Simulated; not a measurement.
`C/N=C(/O)F` → `[CH2]` (triplet) + `N=C(O)F` at 298.15 K and 1 bar (formal loss of a carbene).

Computed with an electronic-structure code on PBE0-D4/def2-TZVP structures; ΔE is electronic, products minus reactants. CCSD(T)/CBS is the MP2 limit (def2-TZVPP, def2-QZVPP) plus CCSD(T) − MP2 in def2-TZVPP, frozen cores. This one scheme is used for every species. Triplets are unrestricted, without spin–orbit coupling. One conformer a species, not always the lowest.

```tsv
species	CCSD(T)/CBS energy (Eh)	H − E (kJ/mol)	S (J/(mol·K))
`C/N=C(/O)F`	-308.16083	192.1	307.0
`[CH2]` (triplet)	-39.09499	55.4	195.3
`N=C(O)F`	-268.91127	114.8	269.1
```

H − E and S are ideal-gas, rigid-rotor, harmonic terms from PBE0-D4/def2-TZVP, for one conformer and one mirror image of each species, with the whole ground term of open shells counted as degenerate. 1 Eh = 2625.50 kJ/mol, R = 8.31446 J/(mol·K).

Task: By hand: ΔE, ΔH, ΔS and ΔG.

Result: ΔE = (-39.09499) + (-268.91127) − (-308.16083) = 0.15457 Eh = 405.8 kJ/mol. Δ(H − E) = 55.4 + 114.8 − 192.1 = -21.9, so ΔH = 383.9 kJ/mol. ΔS = 195.3 + 269.1 − 307.0 = 157.4 J/(mol·K). ΔG = 383.9 − 298.15 × (157.4)/1000 = 337.0 kJ/mol.

Task: By hand: the equilibrium constant, and the temperature at which ΔG would vanish if ΔH and ΔS stayed fixed.

Result: log₁₀ K = −ΔG/(RT ln 10) = -59.0. ΔG = 0 at ΔH/ΔS = 2439 K.

The number of gas molecules changes by +1, which sets the sign of ΔS. A doubt of 5 kJ/mol in ΔE shifts log₁₀ K by 0.9 here. Other conformers and mirror images would add mixing entropy, several J/(mol·K) or more a flexible species. A triplet takes part, so the spin changes. These are equilibria of isolated gas molecules and say nothing of rates. Largest T1 diagnostic: 0.013 (customary marks: 0.02 for closed shells, 0.045 for open ones).

Wall times of runs on species here (3 to 9 atoms): PBE0-D4/def2-TZVPP single point (3 runs), 0.5 to 1.7 s each; MP2/def2-QZVPP single point (2 runs), 6.5 to 14 s each; PBE0-D4/def2-TZVP relaxation (3 runs), 2.4 to 28 s each; PBE0-D4/def2-TZVP vibrational analysis (3 runs), 1.9 to 78 s each. They ran on 2 to 4 threads of AMD EPYC 7R13 or Arm Neoverse V2 (where recorded). Some hosts were shared, and the program was a development build.
